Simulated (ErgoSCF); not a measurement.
**One shape, several levels: CHP (SMILES C#P)**

We compute a comparison of 3 runs (HF/cc-pVTZ, BLYP/cc-pVTZ, SVWN5/cc-pVTZ) of CHP. 

The calculation is run with ErgoSCF 3.8.

7 further runs of the same task are left out: 5 that didn't finish, 2 set aside as unsound or not needed.

**1. The structure to begin with**

The species is CHP (3 atoms), meant as a singlet with charge 0. SMILES: `C#P`. The coordinates come from a GFN2-xTB relaxation.

Bond lengths: C1–P2 1.547 Å, C1–H3 1.056 Å. Angles: P2–C1–H3 179.7°.

**2. The energy at HF/cc-pVTZ (run 1)**

The input, ergo.in:

```
set_nthreads(1)
molecule_inline Angstrom
C  -0.137100 0.059840 -0.066440
P  1.149220 -0.512680 0.574210
H  -1.012120 0.452840 -0.507770
EOF
basis = "cc-pVTZ"
scf.max_number_of_iterations = 120
scf.output_mulliken_pop = 1
scf.use_diagonalization = 1
tmpdir = "."
run "HF"
```

The basis set cc-pVTZ is read from a file made from the Basis Set Exchange's data (not shown).

Command:

```sh
ergo ergo.in
```

Standard output:

```text
[...]
INSC SCF_general constructor, number of basis functions: 78
[...]
INSC Energy   1 =       -101.38433165488
[...]
INDE E_LUMO =          0.07791870236
[...]
INSC Energy  16 =       -379.15002162455  ( diff     -0.000000000001478 )
[...]
RESC CONVERGED after  16 iterations.
RESC FINAL ENERGY:       -379.15002162455
[...]
INSC SCF: dipole_moment_x [atomic units] =      -0.13290976
INSC SCF: dipole_moment_y [atomic units] =       0.06103541
INSC SCF: dipole_moment_z [atomic units] =      -0.06912774
[...]
```

Run time: 72 s. Hardware: 1 thread of Intel Xeon Platinum 8488C (Sapphire Rapids), shared host; peak memory 0.26 GiB.

**3. The energy at BLYP/cc-pVTZ (run 2)**

The input, ergo.in:

```
set_nthreads(1)
molecule_inline Angstrom
C  -0.137100 0.059840 -0.066440
P  1.149220 -0.512680 0.574210
H  -1.012120 0.452840 -0.507770
EOF
XC.radint = 1e-11
spin_polarization = 0
scf.use_diagonalization = 1
XC.sparse_mode = 0
tmpdir = "."
basis = "cc-pVTZ"
scf.output_mulliken_pop = 1
XC.angint = 41
scf.max_number_of_iterations = 120
run "BLYP"
```

The basis set cc-pVTZ is read from a file made from the Basis Set Exchange's data (not shown).

Command:

```sh
ergo < ergo.in
```

Standard output:

```text
[...]
INDF Weighted mixed functional:
[...]
INSC Energy   1 =       -107.78443637388
[...]
INDE E_LUMO =         -0.07902403527
[...]
INSC Energy  39 =       -380.01433065218  ( diff     -0.000000000000455 )
[...]
RESC CONVERGED after  39 iterations.
RESC FINAL ENERGY:       -380.01433065218
[...]
INSC SCF: dipole_moment_x [atomic units] =      -0.12682705
INSC SCF: dipole_moment_y [atomic units] =       0.05814551
INSC SCF: dipole_moment_z [atomic units] =      -0.06581328
[...]
```

Run time: 90 s. Hardware: 1 thread of Intel Xeon Platinum 8488C (Sapphire Rapids), shared host; peak memory 0.27 GiB.

**4. A single-point energy at SVWN5/cc-pVTZ (run 3)**

The input, job.ego:

```
set_nthreads(1)
molecule_inline
C  -0.25908145 0.11308121 -0.12555340
P  2.17171106 -0.96882479 1.08509964
H  -1.91262961 0.85574358 -0.95954623
EOF
XC.sparse_mode = 0
tmpdir = "."
scf.output_mulliken_pop = 1
scf.use_diagonalization = 1
XC.radint = 1e-11
XC.angint = 41
basis = "cc-pVTZ"
scf.max_number_of_iterations = 120
run "SVWN5"
```

The basis set cc-pVTZ is read from a file made from the Basis Set Exchange's data (not shown).

Command:

```sh
ergo job.ego
```

Standard output:

```text
[...]
INSC SCF_general constructor, number of basis functions: 78
[...]
INSC Energy   1 =       -107.55175504588
[...]
INDE E_LUMO =         -0.09091685825
[...]
INSC Energy  38 =       -378.40170045267  ( diff      0.000000000000341 )
[...]
RESC CONVERGED after  38 iterations.
RESC FINAL ENERGY:       -378.40170045267
[...]
INSC SCF: dipole_moment_x [atomic units] =      -0.13209392
INSC SCF: dipole_moment_y [atomic units] =       0.06052575
INSC SCF: dipole_moment_z [atomic units] =      -0.06849279
[...]
```

Wall time 98 s (1 thread of Intel Xeon Platinum 8488C (Sapphire Rapids), shared host); peak memory 0.26 GiB.

**5. The series**

```
run          level  integration grid  radint  energy (Eh)  dipole moment (D)  wall time
  1     HF/cc-pVTZ                 –       –  -379.150022               0.41       72 s
  2   BLYP/cc-pVTZ             Turbo   1e-11  -380.014331               0.39       90 s
  3  SVWN5/cc-pVTZ             Turbo   1e-11  -378.401700               0.41       98 s
```

**6. Results**

| quantity | value |
| --- | --- |
| run 3: total energy | -378.40170 Eh |
| run 3: dipole moment | 0.41 D |

In words: The dipole moment (its size) runs from 0.39 D (BLYP/cc-pVTZ) to 0.41 D (HF/cc-pVTZ). Totals of different functionals can't be ranked against each other. All runs together took 4.3 min, the longest 98 s.
